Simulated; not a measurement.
Input:

Input:
```yaml
crystal:
  periodic: [false, false, false]
  atoms:
    - {symbol: C, position_ang: [0.00150420, 0.06782275, 0.35234476]}
    - {symbol: H, position_ang: [0.00420647, -0.06617570, 1.47074893]}
    - {symbol: C, position_ang: [0.00836434, 1.49076899, -0.15367575]}
    - {symbol: H, position_ang: [-0.87400686, 2.03508487, 0.22502747]}
    - {symbol: H, position_ang: [0.89948318, 2.02456257, 0.21948169]}
    - {symbol: C, position_ang: [1.24463462, -0.68990047, -0.13394913]}
    - {symbol: H, position_ang: [1.26512854, -0.68733128, -1.22899581]}
    - {symbol: H, position_ang: [2.15557123, -0.18983784, 0.21049222]}
    - {symbol: H, position_ang: [1.26778541, -1.72832745, 0.23041004]}
    - {symbol: C, position_ang: [-1.25354649, -0.67507850, -0.12613720]}
    - {symbol: H, position_ang: [-1.28085629, -0.67222569, -1.22103440]}
    - {symbol: H, position_ang: [-1.28673820, -1.71317120, 0.23839815]}
    - {symbol: H, position_ang: [-2.15631350, -0.16425497, 0.22397568]}
basis:
  gaussian:
    orbitals: def2-TZVPD
hamiltonian:
  xc: {name: SVWN5}
total_charge: -1
output: {forces: true}
```

Problem. Which total energy does the run end on?

Solution. -156.33053 Eh (SVWN5/def2-TZVPD). The basis has 229 functions.
